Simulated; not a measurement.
**One elementary step**

Start structure (AlH2ClO, closed shell), relaxed at PBE0-D4/def2-TZVP:

```
atom    x (Å)    y (Å)    z (Å)
 Al1  -0.2581  -0.4137   0.0255
  O2   0.3556   0.8554  -0.8951
  H3  -1.1122  -1.5224  -0.6714
 Cl4   0.1299  -0.4887   2.0839
  H5   0.8848   1.5694  -0.5429
```

The step: AlH₂ClO ([OH][AlH][Cl]) → AlCl + H₂O (still joined by a long Al–O bond); bonds formed: O2–H3; bonds broken: Al1–H3; bonds weakened to dative contacts: Al1–O2. Basis: def2-TZVPP and def2-QZVPP; cores frozen in the correlated methods. Extrapolation: Hartree–Fock as exp(−7.88 √X), correlation as X^−2.97. Energies below are by CCSD(T) at an estimated basis limit (MP2 extrapolated from triple and quadruple zeta, plus CCSD(T) − MP2 in triple zeta).

**Question.** What are the electronic barrier and the energy of the step, from the start structure to the end structure? (To be estimated.)

**Answer.** By the calculation: Barrier 3.131 eV; step energy 1.652 eV (uphill); reverse barrier, their difference, 1.479 eV. Barrier and step energy count from the start structure, the reverse barrier from the end structure.

The saddle point: One imaginary mode of 1486i cm⁻¹.
| pair | start (Å) | saddle (Å) | end (Å) |
| --- | --- | --- | --- |
| O2–H3 | 2.80 | 1.34 | 0.96 |
| Al1–O2 | 1.68 | 1.81 | 2.19 |
| Al1–H3 | 1.56 | 1.72 | 2.85 |

Zero-point energy (harmonic, PBE0-D4): ZPE is 0.603 eV at the start and 0.500 eV at the saddle, so the barrier goes from 3.131 to 3.029 eV.

First-order rate constant out of the start structure at 298 K by transition-state theory, with harmonic vibrational free energies alone and no tunnelling: ΔA‡ = 3.019 eV, so k = (kB T/h) exp(−ΔA‡/kB T) ≈ 10^-38 s⁻¹ (an order of magnitude at best: rotation, the number of equivalent paths and anharmonicity are left out).

The T1 diagnostic stays at or below 0.017. The restricted Hartree–Fock reference is unstable towards an unrestricted one at one or more of these structures.

Labels in which every atom is bracketed show which atoms are joined, not bond orders.

For scale, one of the runs: CCSD(T)/def2-TZVPP, 143 basis functions, launched by `dft run in.yaml --threads 2 --pin off --events-out ev --progress --plain --max-ram 4352MiB`. The run took 9.5 s on 2 CPU threads of an Arm Neoverse V2 (shared host), with 0.77 GiB of host memory at its peak.
